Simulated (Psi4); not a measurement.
# SVWN5/6-31G(d) (spherical functions) run of C3H3NS (thiazole)

What is the energy change on altering one bond length of C3H3NS (thiazole) at SVWN5/6-31G* (spherical functions)? 

The calculation is run with Psi4 1.11.

2 further runs of the same task are left out: 2 set aside as unsound or not needed.

## Step 1: The molecule

C3H3NS: 8 atoms, total charge 0, spin state singlet. SMILES: `c1cscn1`. Geometry: relaxed at PBE0-D4/def2-TZVP.

Bond lengths: C1–C2 1.361 Å, C2–S3 1.704 Å, S3–C4 1.716 Å, C1–N5 1.363 Å, C4–N5 1.296 Å, C1–H6 1.082 Å, C2–H7 1.079 Å, C4–H8 1.082 Å. Some angles: C1–C2–S3 109.5°, C2–C1–N5 115.8°, C2–S3–C4 89.4°, S3–C4–N5 115.0°, C1–N5–C4 110.4°, C1–C2–H7 128.7°, S3–C2–H7 121.8°, C2–C1–H6 124.8°, N5–C1–H6 119.4°, S3–C4–H8 121.0°.

## Step 2: Energy and forces at SVWN5/6-31G(d) (spherical functions)

c3h3ns.in

```
memory 1600 MB

molecule m {
  0 1
  C     -0.315900     0.794600     0.466600
  C      0.996500     0.480400     0.288700
  S      1.117900    -0.982000    -0.578300
  C     -0.594400    -1.067400    -0.640100
  N     -1.212700    -0.085900    -0.061700
  H     -0.675700     1.673200     0.985500
  H      1.870300     1.021500     0.615600
  H     -1.093800    -1.891400    -1.132100
  symmetry c1
}

set basis 6-31G*
set puream true
set e_convergence 1e-09
set d_convergence 1e-08
set scf_type pk
set dft_radial_points 99
set dft_spherical_points 590

result, w = gradient('scf', dft_functional={"name": "SVWN5", "x_functionals": {"LDA_X": {}}, "c_functionals": {"LDA_C_VWN": {}}}, return_wfn=True)
oeprop(w, 'MULLIKEN_CHARGES', 'QUADRUPOLE', 'LOWDIN_CHARGES')
print_variables()
```

The run is started by

```sh
$ psi4 -n 1 c3h3ns.in c3h3ns.out
```

c3h3ns.out:

```text
[...]
  Running in c1 symmetry.
[...]
  Nuclear repulsion =  206.486931293216486
[...]
  Multiplicity = 1
[...]
  Nalpha       = 22
  Nbeta        = 22
[...]
    Number of basis functions: 80
[...]
   @RKS iter   1:  -565.70712791160236    4.52116e-01   1.12327e-02 ADIIS/DIIS
[...]
   @RKS iter  13:  -566.15870112848677   -1.33014e-11   9.79444e-09 DIIS
[...]
    Orbital Energies [Eh]
    ---------------------
    Doubly Occupied:
       1A    -87.740135     2A    -13.866970     3A     -9.834407
       4A     -9.811562     5A     -9.808522     6A     -7.675363
       7A     -5.731422     8A     -5.727227     9A     -5.724534
      10A     -0.887096    11A     -0.735866    12A     -0.673551
      13A     -0.539307    14A     -0.519018    15A     -0.462980
      16A     -0.385630    17A     -0.377683    18A     -0.376589
      19A     -0.330919    20A     -0.261867    21A     -0.231554
      22A     -0.228712
[...]
  @RKS Final Energy:  -566.15870112848677
   => Energetics <=
    Nuclear Repulsion Energy =            206.4869312932164860
    One-Electron Energy =               -1189.3447230936310461
    Two-Electron Energy =                 463.8227681371212157
    DFT Exchange-Correlation Energy =     -47.1236774651933459
    Empirical Dispersion Energy =           0.0000000000000000
    VV10 Nonlocal Energy =                  0.0000000000000000
    Total Energy =                       -566.1587011284867685
[...]
  -Total Gradient:
     Atom            X                  Y                   Z
    ------   -----------------  -----------------  -----------------
       1        0.006160726609     0.005045066669     0.003039558646
       2       -0.000044551720     0.002192603130     0.001298021962
       3       -0.011367638223     0.005242375587     0.003032760936
       4        0.001973066372    -0.000700681953    -0.000410211760
       5        0.004190928218    -0.006784144036    -0.003996896121
       6        0.003160506781    -0.007757853268    -0.004587230101
       7       -0.007921563992    -0.004671324210    -0.002818253334
       8        0.003859082430     0.007430348035     0.004440172131
[...]
 Multipole Moments:
 ------------------------------------------------------------------------------------
     Multipole            Electronic (a.u.)      Nuclear  (a.u.)        Total (a.u.)
 ------------------------------------------------------------------------------------
 L = 1.  Multiply by 2.5417464519 to convert [e a0] to [Debye]
 Dipole X            :          1.1033086           -0.5362918            0.5670169
 Dipole Y            :         -1.6880186            1.7049247            0.0169060
 Dipole Z            :         -0.9946231            1.0084070            0.0137839
 Magnitude           :                                                    0.5674363
 L = 2.  Multiply by 1.3450342976 to convert [e a0^2] to [Debye ang]
 Quadrupole XX       :       -177.2654704          149.4113433          -27.8541272
 Quadrupole XY       :         21.6604203          -19.8993577            1.7610626
[...]
  Mulliken Charges: (a.u.)
   Center  Symbol    Alpha    Beta     Spin     Total
       1     C     3.01134  3.01134  0.00000 -0.02268
       2     C     3.18387  3.18387  0.00000 -0.36775
       3     S     7.86931  7.86931  0.00000  0.26138
       4     C     3.10818  3.10818  0.00000 -0.21636
       5     N     3.62113  3.62113  0.00000 -0.24226
       6     H     0.41196  0.41196  0.00000  0.17608
       7     H     0.39717  0.39717  0.00000  0.20566
       8     H     0.39703  0.39703  0.00000  0.20593
   Total alpha = 22.00000, Total beta = 22.00000, Total charge = -0.00000
[...]
```

Wall time 13 s (1 thread of Intel Xeon Platinum 8375C at 2.90GHz (Ice Lake), shared host); peak memory 0.54 GiB.

## Step 3: The distorted shape, same level

c3h3ns.py

```python
import psi4

psi4.set_memory(1600000000)
psi4.set_num_threads(1)
psi4.core.set_output_file('run.log', False)

mol = psi4.geometry("""
0 1
C     -0.136016     0.355340     0.207174
C      1.176384     0.041140     0.029274
S      1.297784    -1.421260    -0.837726
C     -0.414516    -1.506660    -0.899526
N     -1.032816    -0.525160    -0.321126
H     -0.675700     1.673200     0.985500
H      2.050184     0.582240     0.356174
H     -0.913916    -2.330660    -1.391526
units angstrom
symmetry c1
""")

options = {'basis': '6-31G*', 'puream': True, 'e_convergence': 1e-09, 'd_convergence': 1e-08, 'scf_type': 'pk', 'dft_radial_points': 99, 'dft_spherical_points': 590}
psi4.set_options(options)

e_tot, wfn = psi4.gradient("scf", dft_functional={"name": "SVWN5", "x_functionals": {"LDA_X": {}}, "c_functionals": {"LDA_C_VWN": {}}}, return_wfn=True)
psi4.oeprop(wfn, "WIBERG_LOWDIN_INDICES", "MULLIKEN_CHARGES", "MAYER_INDICES")
print('gradient / Eh bohr^-1')
print(e_tot.np.round(6))
print(f'energy = {wfn.energy():.10f} Eh')
```

The run is started by

```sh
$ python c3h3ns.py
```

run.log (excerpt; [...] marks lines left out):

```text
[...]
  Running in c1 symmetry.
[...]
  Nuclear repulsion =  204.444067813760199
[...]
  Multiplicity = 1
[...]
  Nalpha       = 22
  Nbeta        = 22
[...]
    Number of basis functions: 80
[...]
   @RKS iter   1:  -565.58020963241449    4.39069e-01   1.16951e-02 ADIIS/DIIS
[...]
   @RKS iter  14:  -566.08598683847060   -6.82121e-13   3.12694e-09 DIIS
[...]
  @RKS Final Energy:  -566.08598683847060
   => Energetics <=
    Nuclear Repulsion Energy =            204.4440678137601992
    One-Electron Energy =               -1185.1188139350003894
    Two-Electron Energy =                 461.5757008128364305
    DFT Exchange-Correlation Energy =     -46.9869415300668294
    Empirical Dispersion Energy =           0.0000000000000000
    VV10 Nonlocal Energy =                  0.0000000000000000
    Total Energy =                       -566.0859868384706033
[...]
 Multipole Moments:
 ------------------------------------------------------------------------------------
     Multipole            Electronic (a.u.)      Nuclear  (a.u.)        Total (a.u.)
 ------------------------------------------------------------------------------------
 L = 1.  Multiply by 2.5417464519 to convert [e a0] to [Debye]
 Dipole X            :          1.2919379           -0.6988789            0.5930590
 Dipole Y            :         -2.2099950            2.1019474           -0.1080477
 Dipole Z            :         -1.3030771            1.2428878           -0.0601894
 Magnitude           :                                                    0.6058185
[...]
  -Total Gradient:
     Atom            X                  Y                   Z
    ------   -----------------  -----------------  -----------------
       1        0.040576048167    -0.055357660254    -0.032572206426
       2        0.002106942780    -0.007330441650    -0.004338232256
       3       -0.010338819848     0.005824994257     0.003385348725
       4        0.000671352433    -0.001054573305    -0.000628362175
       5        0.001839347258    -0.019139196620    -0.011343256212
       6       -0.031177208935     0.074224529495     0.043828954977
       7       -0.007840328716    -0.004425283992    -0.002671824828
       8        0.004157496835     0.007269069759     0.004346337982
[...]
  Mulliken Charges: (a.u.)
   Center  Symbol    Alpha    Beta     Spin     Total
       1     C     2.96542  2.96542  0.00000  0.06916
[...]
```

Standard output:

```text
gradient / Eh bohr^-1
[[ 0.040576 -0.055358 -0.032572]
 [ 0.002107 -0.00733  -0.004338]
 [-0.010339  0.005825  0.003385]
 [ 0.000671 -0.001055 -0.000628]
 [ 0.001839 -0.019139 -0.011343]
 [-0.031177  0.074225  0.043829]
 [-0.00784  -0.004425 -0.002672]
 [ 0.004157  0.007269  0.004346]]
energy = -566.0859868385 Eh
```

It took 13 s on 1 thread of Intel Xeon Platinum 8375C at 2.90GHz (Ice Lake), shared host; peak memory 0.53 GiB.

## Step 4: Outcome

At SVWN5/6-31G* (spherical functions):

```
                                                         quantity          value
                                        first shape: total energy  -566.15870 Eh
                                       first shape: dipole moment         1.44 D
                                         first shape: HOMO energy       -6.22 eV
                                         first shape: LUMO energy       -1.56 eV
                                       first shape: HOMO–LUMO gap        4.66 eV
                            first shape: largest force on an atom     0.662 eV/Å
                                    distorted shape: total energy  -566.08599 Eh
                                   distorted shape: dipole moment         1.54 D
                                     distorted shape: HOMO energy       -6.30 eV
                                     distorted shape: LUMO energy       -1.66 eV
                                   distorted shape: HOMO–LUMO gap        4.64 eV
                        distorted shape: largest force on an atom     4.714 eV/Å
energy change with the C1–H6 bond stretched from 1.082 to 1.623 Å       1.979 eV
```

What this shows: With the C1–H6 bond stretched from 1.082 to 1.623 Å the energy rises by 1.98 eV (46 kcal/mol). The first shape isn't relaxed at this level, so the change isn't measured from a minimum. The largest force (first shape) is 0.66 eV/Å: the shape isn't a stationary point for this species at this level. Mulliken charges (first shape) run from -0.37 on C2 to +0.26 on S3.
